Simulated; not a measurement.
Reaction: C2H5O (SMILES [CH2]OC, doublet) → C2H5O (SMILES [CH2]CO, doublet)
Each species at its own B3LYP-D3(BJ)/def2-TZVP minimum, one conformer.

Wanted: isomerisation energy (enthalpy at 298 K, B3LYP-D3(BJ) rigid-rotor harmonic-oscillator terms), in kcal/mol. Open shells are spin-unrestricted; no spin-orbit coupling. CBS(X,Y): correlation extrapolated as X^-3, Hartree-Fock from the larger set. A bracket is a step between two methods taken in the basis named. The functionals are non-relativistic, so their misses hold any scalar relativity. Double hybrids freeze cores in their MP2 part. '+ core + X2C': CCSD(T) terms for core correlation (cc-pwCVTZ) and scalar relativity (cc-pVTZ-DK).

CCSD(T)/CBS(cc-pVTZ,cc-pVQZ) + [CCSDT(Q) - CCSD(T)]/cc-pVDZ + core + X2C gives -6.1 kcal/mol.

### Question
How far off this value is PBE/def2-TZVPD, in which direction, and which of these levels come nearer: B3LYP/def2-TZVPD, B2PLYP/def2-TZVPD, CCSD(T)/CBS(cc-pVTZ,cc-pVQZ) + core + X2C?

### Answer
PBE gives -4.0 kcal/mol, 2.1 kcal/mol above it. Differences of the others: B3LYP/def2-TZVPD 2.4; B2PLYP/def2-TZVPD 1.7; CCSD(T)/CBS(cc-pVTZ,cc-pVQZ) + core + X2C 0.0 kcal/mol. Nearer than PBE: B2PLYP/def2-TZVPD, CCSD(T)/CBS(cc-pVTZ,cc-pVQZ) + core + X2C.
